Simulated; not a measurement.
Stretching the C1–H2 bond in CH (multiplicity 2 held). Energies count from the point at 1.124 Å.


Restricted levels (R-, RO-) in cc, def2 and unpolarised 6-31G sets keep to the state of the molecule at rest. Unrestricted levels (U-) break spin symmetry where that is lower. Active spaces are followed from rest. Full CI gives the lowest state of the spin. Levels need not reach the same state.

Cores are frozen in the correlated methods.

Run with an electronic-structure code (Gaussian orbitals). Each number belongs to the level named beside it.

Energies in kJ/mol.

```tsv
R (Å)	U-r2SCAN/cc-pVTZ	RO-SCS-MP2/cc-pVTZ	U-CCSD(T)/cc-pVTZ	CASSCF(5,5)/cc-pVTZ	FIC-MRCISD on CASSCF(5,5)/cc-pVTZ	FCI/cc-pVTZ
0.899	104	104	107	113	107	107
1.011	19	19	21	24	20	21
1.124	0	0	0	0	0	0
1.236	15	16	14	11	14	14
1.348	46	51	44	38	45	44
1.517	106	115	102	91	102	102
1.685	168	183	161	144	160	160
1.966	252	284	244	215	238	239
2.247	297	366	300	260	289	291
2.584	323	438	328	285	319	322
3.034	338	489	337	296	333	336
3.595	344	495	339	299	336	340
4.494	346	408	340	300	337	341
```

Doubts at one or more of the structures used: a spin-contaminated determinant (U-r2SCAN/cc-pVTZ, U-CCSD(T)/cc-pVTZ); a restricted determinant that unrestricted orbitals would lower (RO-SCS-MP2/cc-pVTZ); T1 above 0.05 (U-CCSD(T)/cc-pVTZ).

The program is a first-principles code.
